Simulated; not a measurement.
Relaxed structures of C2H3OS (charge -1), closed shell (PBE0-D4/def2-TZVPD; forces vanish, vibrations not checked; lower isomers may exist, and structures with a doubtful reference or unclear bonds are left out; Å). Basis: def2-TZVPPD; cores frozen in the correlated methods.

**Question.** Rank them by CCSD(T) energy, lowest first, and give each one's height above the lowest. Links in brackets join atoms within 1.22 times the sum of their covalent radii (1.1 for two metals). (To be estimated.)
A.
C₂H₃OS ([S][CH]1[CH2][O]1), total charge -1
```
7
angstrom
C -0.1155 1.1911 -0.2957
C 0.2041 -0.1665 0.1551
S -0.9817 -1.3857 0.5653
O 0.4127 1.0146 1.0044
H 0.5334 1.7226 -0.9997
H -1.1693 1.4663 -0.3378
H 1.1727 -0.5392 -0.1859
```
B.
C₂H₃OS ([CH2][CH][S][O]), total charge -1
```
7
angstrom
C 0.5969 0.2311 0.5612
C 0.1979 -0.6331 -0.3990
S -0.2804 -2.2627 -0.2317
O -0.2011 -2.6711 1.2480
H 0.8766 1.2503 0.3162
H 0.6415 -0.0895 1.5958
H 0.1483 -0.3234 -1.4451
```
C.
C₂H₃OS ([OH][CH2][C][S]), total charge -1
```
7
angstrom
C 0.2488 0.5433 -0.0062
C 0.6539 -0.5931 0.8882
S -0.2772 -1.9609 0.6783
O -0.8286 0.3831 -0.9087
H 1.1574 0.8242 -0.5653
H 0.0422 1.3944 0.6646
H -1.1082 -0.5466 -0.7310
```

**Answer.** By the calculation: A (0.00 kcal/mol), B (1.62 kcal/mol), C (17.12 kcal/mol). Heights count from the lowest.

The T1 diagnostic stays at or below 0.021. The restricted Hartree–Fock reference is unstable towards an unrestricted one at one or more of these structures.

For scale, one of the runs: CCSD(T)/def2-TZVPPD, 216 basis functions, launched by `dft run in.yaml --threads 2 --pin off --events-out ev --progress --plain --max-ram 4352MiB`. The run took 82 s on 2 CPU threads of an Arm Neoverse V2 (shared host), with 3.2 GiB of host memory at its peak.
